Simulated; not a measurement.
Reaction (substitution at a C–N bond): `C=N/C(O)=C/F` + NH₃ → `N/C(O)=C\F` + `C=N`

Gas-phase electronic energies from the program, PBE0-D4/def2-TZVP geometries. CCSD(T)/CBS adds triple-zeta CCSD(T) − MP2 to the extrapolated MP2 energy (def2 sets, frozen cores). This one scheme is used for every species. Double bonds are as drawn, so ΔE can hold a change between cis and trans. DFT in def2-TZVPP. B3LYP here is the variant with VWN-RPA as its local correlation; programs differ in this. Each species was taken in one conformer, which may not be the lowest.

```json
{"level": "PBE-D4", "ΔE (kcal/mol)": "3.9", "difference from CCSD(T)/CBS": "1.5"}
{"level": "r2SCAN-D4", "ΔE (kcal/mol)": "3.7", "difference from CCSD(T)/CBS": "1.3"}
{"level": "PBE0-D4", "ΔE (kcal/mol)": "2.6", "difference from CCSD(T)/CBS": "0.2"}
{"level": "B3LYP-D4", "ΔE (kcal/mol)": "2.6", "difference from CCSD(T)/CBS": "0.2"}
{"level": "ωB97X-V", "ΔE (kcal/mol)": "1.4", "difference from CCSD(T)/CBS": "-1.0"}
{"level": "ωB97M-V", "ΔE (kcal/mol)": "1.4", "difference from CCSD(T)/CBS": "-1.0"}
{"level": "B2PLYP", "ΔE (kcal/mol)": "2.1", "difference from CCSD(T)/CBS": "-0.3"}
{"level": "PBE", "ΔE (kcal/mol)": "3.4", "difference from CCSD(T)/CBS": "1.0"}
{"level": "r2SCAN", "ΔE (kcal/mol)": "3.5", "difference from CCSD(T)/CBS": "1.1"}
{"level": "PBE0", "ΔE (kcal/mol)": "2.2", "difference from CCSD(T)/CBS": "-0.2"}
{"level": "B3LYP", "ΔE (kcal/mol)": "1.8", "difference from CCSD(T)/CBS": "-0.6"}
{"level": "HF/def2-TZVPP", "ΔE (kcal/mol)": "-0.9", "difference from CCSD(T)/CBS": "-3.3"}
{"level": "MP2/def2-TZVPP", "ΔE (kcal/mol)": "3.0", "difference from CCSD(T)/CBS": "0.6"}
{"level": "SCS-MP2/def2-TZVPP", "ΔE (kcal/mol)": "2.0", "difference from CCSD(T)/CBS": "-0.4"}
{"level": "CCSD/def2-TZVPP", "ΔE (kcal/mol)": "1.1", "difference from CCSD(T)/CBS": "-1.3"}
{"level": "CCSD(T)/def2-TZVPP", "ΔE (kcal/mol)": "2.1", "difference from CCSD(T)/CBS": "-0.3"}
{"level": "HF/def2-QZVPP", "ΔE (kcal/mol)": "-0.7", "difference from CCSD(T)/CBS": "-3.1"}
{"level": "MP2/def2-QZVPP", "ΔE (kcal/mol)": "3.3", "difference from CCSD(T)/CBS": "0.9"}
{"level": "SCS-MP2/def2-QZVPP", "ΔE (kcal/mol)": "2.3", "difference from CCSD(T)/CBS": "-0.1"}
{"level": "HF/CBS(def2)", "ΔE (kcal/mol)": "-0.6", "difference from CCSD(T)/CBS": "-3.0"}
{"level": "MP2/CBS(def2)", "ΔE (kcal/mol)": "3.4", "difference from CCSD(T)/CBS": "1.0"}
{"level": "CCSD/CBS(def2)", "ΔE (kcal/mol)": "1.5", "difference from CCSD(T)/CBS": "-0.9"}
{"level": "CCSD(T)/CBS", "ΔE (kcal/mol)": "2.4", "difference from CCSD(T)/CBS": "0"}
```

Largest T1 diagnostic among the species: 0.014.

In def2-TZVPP, CCSD(T) changes the Hartree–Fock value by +2.9 kcal/mol (the triples alone add +0.9 kcal/mol) and MP2 changes it by +3.9 kcal/mol. The D4 term adds +0.8 kcal/mol with B3LYP and +0.5 kcal/mol with PBE0; it sums over pairs of atoms, weighted by their polarisabilities, and B3LYP, whose exchange is more repulsive, gets the larger term.

CCSD(T)/CBS has its own doubt, a few kJ/mol and more with outer-core shells, so smaller differences from it don't rank the levels.

Wall times of runs on species here (4 to 10 atoms): PBE0-D4/def2-TZVPP single point (4 runs), 0.46 to 3.7 s each on 2 to 4 threads; B3LYP-D4/def2-TZVPP single point (4 runs), 0.83 to 4.6 s each on 2 to 4 threads; r2SCAN-D4/def2-TZVPP single point (4 runs), 1.4 to 6.5 s each on 2 to 4 threads; PBE0-D4/def2-TZVP vibrational analysis (3 runs), 7.5 s to 2.5 min each on 2 threads; PBE0-D4/def2-TZVP relaxation (4 runs), 2.4 to 40 s each on 2 to 4 threads; CCSD(T)/def2-TZVPP single point (4 runs), 1.6 s to 3.3 min each on 2 to 4 threads. They ran on AMD EPYC 7R13 or Arm Neoverse V1 (where recorded). Some hosts were shared with other jobs. The program was a development build.
